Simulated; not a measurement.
# Nudged elastic band run: CH7FSi

Input:

```yaml
crystal:
  periodic: [false, false, false]
  atoms:
    - { symbol: Si, position_ang: [0.256779, -0.123337, 0.23223] }
    - { symbol: C, position_ang: [0.308268, -0.218213, 2.113183] }
    - { symbol: H, position_ang: [-0.647284, -0.609441, 2.512836] }
    - { symbol: H, position_ang: [1.124432, -0.886574, 2.449585] }
    - { symbol: H, position_ang: [0.477717, 0.782242, 2.555953] }
    - { symbol: H, position_ang: [1.504074, 0.481916, -0.343692] }
    - { symbol: H, position_ang: [-0.881072, 0.777968, -0.217238] }
    - { symbol: H, position_ang: [0.011537, -1.463879, -0.396092] }
    - { symbol: F, position_ang: [-2.951829, 0.924872, 1.238626] }
    - { symbol: H, position_ang: [-2.191823, 0.886748, 0.67781] }
basis:
  gaussian: { orbitals: def2-SVPD }
hamiltonian:
  xc: pbe
  dispersion: d4
neb:
  order_check: false
  images: 9
  f_tol: 0.05
  max_iterations: 60
  final_atoms:
    - { symbol: Si, position_ang: [-0.45693075, 0.30709648, -0.75386632] }
    - { symbol: C, position_ang: [-0.08890901, -0.21100805, 2.89353873] }
    - { symbol: H, position_ang: [-0.17396357, -0.40158667, 3.97849137] }
    - { symbol: H, position_ang: [0.1960173, -1.14812888, 2.38075614] }
    - { symbol: H, position_ang: [0.68287666, 0.55979969, 2.71621657] }
    - { symbol: H, position_ang: [0.6214596, 1.15176714, -0.14857476] }
    - { symbol: H, position_ang: [-0.59596288, 0.576005, -2.22143749] }
    - { symbol: H, position_ang: [-0.22103708, -1.14869597, -0.49284155] }
    - { symbol: F, position_ang: [-1.89292978, 0.72402625, -0.03264317] }
    - { symbol: H, position_ang: [-1.05982149, 0.14302701, 2.50356149] }
  initial_path:
    images:
      - { positions_ang: [[0.256779, -0.123337, 0.23223], [0.308268, -0.218213, 2.113183], [-0.647284, -0.609441, 2.512836], [1.124432, -0.886574, 2.449585], [0.477717, 0.782242, 2.555953], [1.504074, 0.481916, -0.343692], [-0.881072, 0.777968, -0.217238], [0.011537, -1.463879, -0.396092], [-2.951829, 0.924872, 1.238626], [-2.191823, 0.886748, 0.67781]] }
      - { positions_ang: [[0.20263554, -0.08288544, 0.1848043], [0.25085008, -0.18208065, 2.13289959], [-0.7072997, -0.57519381, 2.52569186], [1.06836986, -0.85104448, 2.46656993], [0.41904528, 0.82102621, 2.57146295], [1.47353285, 0.42660357, -0.37631684], [-0.86363479, 0.87048794, -0.25747774], [-0.11496514, -1.39760945, -0.42604714], [-2.71887803, 0.78844411, 1.11663998], [-1.99885693, 0.73455399, 0.8849741]] }
      - { positions_ang: [[0.14849207, -0.04243388, 0.13737861], [0.19343215, -0.14594829, 2.15261617], [-0.76731539, -0.54094662, 2.53854773], [1.01230772, -0.81551497, 2.48355486], [0.36037355, 0.85981043, 2.5869729], [1.44299169, 0.37129113, -0.40894168], [-0.84619758, 0.96300788, -0.29771748], [-0.24146729, -1.33133989, -0.45600228], [-2.48592707, 0.65201623, 0.99465397], [-1.80589087, 0.58235999, 1.0921382]] }
      - { positions_ang: [[0.09434861, -0.00198232, 0.08995291], [0.13601423, -0.10981594, 2.17233276], [-0.82733109, -0.50669943, 2.55140359], [0.95624559, -0.77998545, 2.50053979], [0.30170183, 0.89859464, 2.60248285], [1.41245054, 0.3159787, -0.44156652], [-0.82876037, 1.05552782, -0.33795722], [-0.36796943, -1.26507034, -0.48595742], [-2.2529761, 0.51558834, 0.87266795], [-1.6129248, 0.43016598, 1.2993023]] }
      - { positions_ang: [[0.04020515, 0.03846924, 0.04252722], [0.0785963, -0.07368358, 2.19204934], [-0.88734678, -0.47245224, 2.56425945], [0.90018345, -0.74445593, 2.51752472], [0.2430301, 0.93737885, 2.61799281], [1.38190939, 0.26066626, -0.47419136], [-0.81132316, 1.14804776, -0.37819696], [-0.49447157, -1.19880078, -0.51591256], [-2.02002514, 0.37916045, 0.75068194], [-1.41995873, 0.27797197, 1.5064664]] }
      - { positions_ang: [[-0.01393832, 0.0789208, -0.00489848], [0.02117838, -0.03755123, 2.21176593], [-0.94736248, -0.43820505, 2.57711532], [0.84412131, -0.70892642, 2.53450965], [0.18435838, 0.97616306, 2.63350276], [1.35136823, 0.20535383, -0.5068162], [-0.79388595, 1.24056771, -0.41843669], [-0.62097372, -1.13253123, -0.5458677], [-1.78707417, 0.24273256, 0.62869592], [-1.22699267, 0.12577796, 1.7136305]] }
      - { positions_ang: [[-0.1025368, 0.12455594, -0.15469205], [-0.0008391, -0.07224259, 2.34812049], [-0.7926827, -0.43088138, 2.85739053], [0.71450051, -0.79676691, 2.50375895], [0.28406204, 0.89289039, 2.65004552], [1.20538651, 0.39463649, -0.43516791], [-0.75430133, 1.10765516, -0.77903685], [-0.54098639, -1.13576418, -0.53526247], [-1.8082453, 0.3389913, 0.4964281], [-1.19355843, 0.12922777, 1.8716167]] }
      - { positions_ang: [[-0.19113529, 0.17019107, -0.30448562], [-0.02285658, -0.10693396, 2.48447505], [-0.63800291, -0.4235577, 3.13766574], [0.5848797, -0.8846074, 2.47300825], [0.38376569, 0.80961772, 2.66658828], [1.05940478, 0.58391915, -0.36351963], [-0.71471672, 0.97474262, -1.13963701], [-0.46099906, -1.13899713, -0.52465724], [-1.82941642, 0.43525004, 0.36416029], [-1.1601242, 0.13267758, 2.02960289]] }
      - { positions_ang: [[-0.27973377, 0.21582621, -0.45427919], [-0.04487406, -0.14162532, 2.62082961], [-0.48332313, -0.41623402, 3.41794095], [0.4552589, -0.97244789, 2.44225754], [0.48346935, 0.72634504, 2.68313105], [0.91342305, 0.77320181, -0.29187134], [-0.6751321, 0.84183008, -1.50023717], [-0.38101174, -1.14223008, -0.51405201], [-1.85058754, 0.53150877, 0.23189247], [-1.12668996, 0.13612739, 2.18758909]] }
      - { positions_ang: [[-0.36833226, 0.26146134, -0.60407276], [-0.06689153, -0.17631668, 2.75718417], [-0.32864335, -0.40891034, 3.69821616], [0.3256381, -1.06028839, 2.41150684], [0.58317301, 0.64307237, 2.69967381], [0.76744133, 0.96248448, -0.22022305], [-0.63554749, 0.70891754, -1.86083733], [-0.30102441, -1.14546302, -0.50344678], [-1.87175866, 0.62776751, 0.09962465], [-1.09325573, 0.1395772, 2.34557529]] }
      - { positions_ang: [[-0.45693075, 0.30709648, -0.75386632], [-0.08890901, -0.21100805, 2.89353873], [-0.17396357, -0.40158667, 3.97849137], [0.1960173, -1.14812888, 2.38075614], [0.68287666, 0.55979969, 2.71621657], [0.6214596, 1.15176714, -0.14857476], [-0.59596288, 0.576005, -2.22143749], [-0.22103708, -1.14869597, -0.49284155], [-1.89292978, 0.72402625, -0.03264317], [-1.05982149, 0.14302701, 2.50356149]] }
```

Launched with:

```bash
$ dft run input.yaml --threads 4 --pin off --max-ram 5120MiB --backend cpu --events-out ev --progress --plain --runs-dir out
```

Output, in part (warnings, iteration lines, the closing report on the highest movable image, with atoms numbered from 0):

```
NEB end point (image 0): max|allowed force component| = 7.920e-3 eV/Å (the criterion of neb.relax_end_points is 1.000e-2)
NEB end point (image 10): max|allowed force component| = 2.624e-2 eV/Å (the criterion of neb.relax_end_points is 1.000e-2)
NEB iter   1: max|band force component| = 3.643e1 eV/Å  barrier→ = 4.2184 eV  barrier← = 5.1598 eV  Δτ_max = 0.2000 Å  (285 SCF iters)
NEB iter   2: max|band force component| = 3.165e0 eV/Å  barrier→ = 1.9789 eV  barrier← = 2.9202 eV  Δτ_max = 0.2000 Å  (303 SCF iters)
NEB iter   3: max|band force component| = 1.486e0 eV/Å  barrier→ = 1.5807 eV  barrier← = 2.5220 eV  Δτ_max = 0.2000 Å  (294 SCF iters)
NEB iter   4: max|band force component| = 1.525e0 eV/Å  barrier→ = 1.5319 eV  barrier← = 2.4732 eV  Δτ_max = 0.1032 Å  (286 SCF iters)
NEB iter   5: max|band force component| = 1.026e0 eV/Å  barrier→ = 1.5760 eV  barrier← = 2.5174 eV  Δτ_max = 0.0993 Å  (247 SCF iters)
NEB iter   6: max|band force component| = 5.623e-1 eV/Å  barrier→ = 1.5589 eV  barrier← = 2.5002 eV  CI = image 5  Δτ_max = 0.1495 Å  (252 SCF iters)
NEB iter   7: max|band force component| = 3.964e-1 eV/Å  barrier→ = 1.5334 eV  barrier← = 2.4747 eV  CI = image 5  Δτ_max = 0.0716 Å  (249 SCF iters)
NEB iter   8: max|band force component| = 4.078e-1 eV/Å  barrier→ = 1.5045 eV  barrier← = 2.4458 eV  CI = image 5  Δτ_max = 0.0357 Å  (253 SCF iters)
NEB iter   9: max|band force component| = 2.595e-1 eV/Å  barrier→ = 1.4925 eV  barrier← = 2.4338 eV  CI = image 5  Δτ_max = 0.0712 Å  (254 SCF iters)
NEB iter  10: max|band force component| = 1.467e-1 eV/Å  barrier→ = 1.4804 eV  barrier← = 2.4217 eV  CI = image 5  Δτ_max = 0.1419 Å  (251 SCF iters)
NEB iter  11: max|band force component| = 1.124e-1 eV/Å  barrier→ = 1.4725 eV  barrier← = 2.4139 eV  CI = image 5  Δτ_max = 0.1427 Å  (251 SCF iters)
NEB iter  12: max|band force component| = 1.265e-1 eV/Å  barrier→ = 1.4680 eV  barrier← = 2.4093 eV  CI = image 5  Δτ_max = 0.0719 Å  (247 SCF iters)
NEB iter  13: max|band force component| = 8.374e-2 eV/Å  barrier→ = 1.4664 eV  barrier← = 2.4077 eV  CI = image 5  Δτ_max = 0.0714 Å  (252 SCF iters)
NEB iter  14: max|band force component| = 1.321e-1 eV/Å  barrier→ = 1.4657 eV  barrier← = 2.4070 eV  CI = image 5  Δτ_max = 0.0360 Å  (252 SCF iters)
NEB iter  15: max|band force component| = 6.806e-2 eV/Å  barrier→ = 1.4653 eV  barrier← = 2.4066 eV  CI = image 5  Δτ_max = 0.0711 Å  (258 SCF iters)
NEB iter  16: max|band force component| = 1.855e-1 eV/Å  barrier→ = 1.4652 eV  barrier← = 2.4065 eV  CI = image 5  Δτ_max = 0.0357 Å  (256 SCF iters)
NEB iter  17: max|band force component| = 5.221e-2 eV/Å  barrier→ = 1.4651 eV  barrier← = 2.4064 eV  CI = image 5  Δτ_max = 0.0710 Å  (259 SCF iters)
NEB iter  18: max|band force component| = 9.338e-2 eV/Å  barrier→ = 1.4651 eV  barrier← = 2.4064 eV  CI = image 5  Δτ_max = 0.0357 Å  (248 SCF iters)
NEB iter  19: max|band force component| = 2.982e-2 eV/Å  barrier→ = 1.4651 eV  barrier← = 2.4064 eV  CI = image 5  Δτ_max = 0.0000 Å  (487 SCF iters)
Total energy: -11730.78996067 eV, -431.0985796397 hartree
Atom 0 at    -0.211604     0.127322     0.025907 Å, force    -0.001379    -0.002028     0.001437 eV/Å
Atom 1 at    -0.057192     0.003465     2.182621 Å, force     0.000597    -0.000640     0.002424 eV/Å
Atom 2 at    -0.747564    -0.097409     3.053021 Å, force    -0.000023    -0.000318     0.000434 eV/Å
Atom 3 at     0.618976    -0.867962     2.218590 Å, force     0.000461     0.000006     0.000127 eV/Å
Atom 4 at     0.493944     0.948110     2.330287 Å, force    -0.000475     0.000089    -0.000205 eV/Å
Atom 5 at     1.302476     0.229586     0.063568 Å, force    -0.000266     0.000699    -0.001895 eV/Å
Atom 6 at    -0.627635     1.437180    -0.564263 Å, force     0.000349     0.000415    -0.000733 eV/Å
Atom 7 at    -0.448455    -1.142183    -0.728850 Å, force     0.000527     0.000446    -0.000144 eV/Å
Atom 8 at    -2.109330    -0.047342     0.679260 Å, force     0.001916     0.000891    -0.000158 eV/Å
Atom 9 at    -1.202816    -0.038465     1.563061 Å, force    -0.001706     0.000440    -0.001287 eV/Å
Dipole moment:     0.368034     0.003347     0.365872 e Å
```

It converged. Neighbouring images differ by up to 1.4 eV, so the band resolves the path poorly. A vibrational analysis at the climbing image gives one clearly imaginary mode, 797i cm⁻¹: a first-order saddle point. The orbitals stay closed-shell, which can raise the energy where a bond breaks towards radicals; this wasn't checked here.

Final band (atoms are numbered from 1 in the order of the input):

```json
{"image": "0", "path coordinate (Å)": "0.00", "energy (eV)": "0.00", "Si1–C2 (Å)": "1.88", "F9–H10 (Å)": "0.95", "Si1–F9 (Å)": "3.52"}
{"image": "1", "path coordinate (Å)": "0.80", "energy (eV)": "0.01", "Si1–C2 (Å)": "1.88", "F9–H10 (Å)": "0.95", "Si1–F9 (Å)": "3.37"}
{"image": "2", "path coordinate (Å)": "1.60", "energy (eV)": "0.11", "Si1–C2 (Å)": "1.89", "F9–H10 (Å)": "0.94", "Si1–F9 (Å)": "3.47"}
{"image": "3", "path coordinate (Å)": "2.40", "energy (eV)": "0.16", "Si1–C2 (Å)": "1.91", "F9–H10 (Å)": "0.94", "Si1–F9 (Å)": "3.25"}
{"image": "4", "path coordinate (Å)": "3.20", "energy (eV)": "0.46", "Si1–C2 (Å)": "1.96", "F9–H10 (Å)": "0.97", "Si1–F9 (Å)": "2.58"}
{"image": "5", "path coordinate (Å)": "4.00", "energy (eV)": "1.47", "Si1–C2 (Å)": "2.17", "F9–H10 (Å)": "1.27", "Si1–F9 (Å)": "2.01"}
{"image": "6", "path coordinate (Å)": "4.97", "energy (eV)": "0.11", "Si1–C2 (Å)": "2.80", "F9–H10 (Å)": "1.72", "Si1–F9 (Å)": "1.71"}
{"image": "7", "path coordinate (Å)": "5.95", "energy (eV)": "-0.77", "Si1–C2 (Å)": "3.38", "F9–H10 (Å)": "2.05", "Si1–F9 (Å)": "1.67"}
{"image": "8", "path coordinate (Å)": "6.92", "energy (eV)": "-0.92", "Si1–C2 (Å)": "3.92", "F9–H10 (Å)": "2.56", "Si1–F9 (Å)": "1.66"}
{"image": "9", "path coordinate (Å)": "7.90", "energy (eV)": "-0.93", "Si1–C2 (Å)": "3.86", "F9–H10 (Å)": "2.65", "Si1–F9 (Å)": "1.66"}
{"image": "10", "path coordinate (Å)": "8.87", "energy (eV)": "-0.94", "Si1–C2 (Å)": "3.70", "F9–H10 (Å)": "2.73", "Si1–F9 (Å)": "1.66"}
```

Time of the run: 2.9 min on 4 threads of Arm Neoverse V1 (shared host), peak memory 0.15 GiB.
